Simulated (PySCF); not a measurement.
# U-wB97X-V/STO-3G run of AlO (oxoaluminum)

Aim: the vertical ionisation energy of AlO (oxoaluminum) at U-wB97X-V/STO-3G, from 2 runs. Input form: a Python script.

The results are computed with PySCF 2.14.0.

33 further runs of the same task are left out: 8 that didn't finish, 25 set aside as unsound or not needed.

### Step 1. Starting point

AlO has 2 atoms, charge 0, and is taken as a doublet. As SMILES, `[O]=[Al]`. The shape comes from GFN2-xTB, which is rough for such elements, and wasn't checked as a minimum.

Bond lengths: O1–Al2 1.570 Å.

### Step 2. The energy at U-wB97X-V/STO-3G

input.py

```python
from pyscf import gto, dft

mol = gto.M(
    atom='''
O      0.000000     0.000000     0.000000
Al     0.000000     0.000000     2.966965
''',
    basis='sto-3g',
    max_memory=1860,
    verbose=3,
    spin=1,
    charge=0,
    unit='bohr',
)

mf = dft.UKS(mol)
mf.xc = 'wb97x-v'
mf.nlcgrids.level = 1
mf.conv_tol = 1e-10
mf.grids.level = 5
mf.kernel()
if not mf.converged:
    mf = mf.newton().run(mf.mo_coeff, mf.mo_occ)

etot = mf.e_tot
print('Final energy', etot)
```

Started as:

```console
$ OMP_NUM_THREADS=1 python input.py
```

Output:

```text
converged SCF energy = -313.514887562845  <S^2> = 0.75835366  2S+1 = 2.0083363
Final energy -313.51488756284454
```

It took 7.8 s on 1 thread of Arm Neoverse V1, shared host; peak memory 0.17 GiB.

### Step 3. The singlet cation, same level

run.py

```python
from pyscf import gto, dft

system = gto.M(
    atom='O 0.000000 0.000000 0.000000; Al 0.000000 0.000000 1.570050',
    charge=1,
    verbose=3,
    max_memory=1860,
    basis='sto-3g',
)

mf = dft.RKS(system, xc='wb97x-v')
mf.nlcgrids.level = 1
mf.grids.level = 5
mf.conv_tol = 1e-10
mf.kernel()
if not mf.converged:
    mf = mf.newton().run(mf.mo_coeff, mf.mo_occ)

e_final = mf.e_tot
print('Final energy', e_final)
```

Started as:

```console
$ OMP_NUM_THREADS=1 python run.py
```

Output:

```text
converged SCF energy = -313.282707033687
Final energy -313.2827070336867
```

Wall time 6.6 s (1 thread of Arm Neoverse V1, shared host); peak memory 0.16 GiB.

### Step 4. Results

At U-wB97X-V/STO-3G:

```
                                          quantity          value
                         doublet AlO: total energy  -313.51489 Eh
                        doublet AlO: dipole moment         2.42 D
   doublet AlO: HOMO energy (highest over α and β)       -5.00 eV
    doublet AlO: LUMO energy (lowest over α and β)        3.95 eV
                                 doublet AlO: ⟨S²⟩          0.758
                      singlet cation: total energy  -313.28271 Eh
                       singlet cation: HOMO energy      -15.21 eV
                       singlet cation: LUMO energy       -7.48 eV
                     singlet cation: HOMO–LUMO gap        7.72 eV
vertical ionisation energy (to the singlet cation)       6.318 eV
```

Removing an electron at fixed nuclei costs 6.32 eV (610 kJ/mol). Only the singlet of the ionised species was computed; a triplet could lie lower. In a minimal basis such a difference can be off by several eV, whatever the method.
